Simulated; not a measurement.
`CSC(C)F` and `CC(F)CCl` differ in one atom or group.

PBE0-D4/def2-TZVP geometries, multiplicity 1. Each molecule was computed in one conformer, which needn't be the lowest.

```
                                          property  `CSC(C)F`
             HOMO–LUMO gap (B3LYP/def2-TZVPP) / eV       7.02
                HOMO energy (PBE0/def2-TZVPP) / eV      -6.76
    size of the dipole moment (PBE/def2-TZVPP) / D       1.80
              HOMO–LUMO gap (PBE0/def2-TZVPP) / eV       7.55
size of the dipole moment (ωB97M-V/def2-TZVPP) / D       1.87
               LUMO energy (B3LYP/def2-TZVPP) / eV       0.49
```

Q: What does the change do to each property? (Best estimate.)

A: the program gave:
| property | `CC(F)CCl` | shift |
| --- | --- | --- |
| HOMO–LUMO gap (B3LYP/def2-TZVPP) / eV | 8.73 | 1.71 |
| HOMO energy (PBE0/def2-TZVPP) / eV | -8.64 | -1.88 |
| size of the dipole moment (PBE/def2-TZVPP) / D | 0.49 | -1.31 |
| HOMO–LUMO gap (PBE0/def2-TZVPP) / eV | 9.28 | 1.73 |
| size of the dipole moment (ωB97M-V/def2-TZVPP) / D | 0.50 | -1.37 |
| LUMO energy (B3LYP/def2-TZVPP) / eV | 0.34 | -0.15 |

With PBE0 the HOMO falls by 1.88 eV and the LUMO falls by 0.16 eV, so the gap widens by about 1.72 eV. PBE moves the HOMO by -1.69 eV and ωB97M-V by -1.96 eV. Dipoles are sizes alone; their direction can turn.

B3LYP here is the variant with VWN-RPA as its local correlation; programs differ in this.

Positive LUMOs are unbound, so they and the gaps depend on the basis.

Wall-clock times of runs on species here (11 to 12 atoms): PBE0-D4/def2-TZVPP single point (2 runs), 2.6 to 2.9 s each; wB97M-V/def2-TZVPP single point (2 runs), 10 to 11 s each; PBE0-D4/def2-TZVP relaxation (2 runs), 18 to 23 s each. They ran on 4 threads of Arm Neoverse V2. The hosts were shared, so the times are rough. The program was a development build.
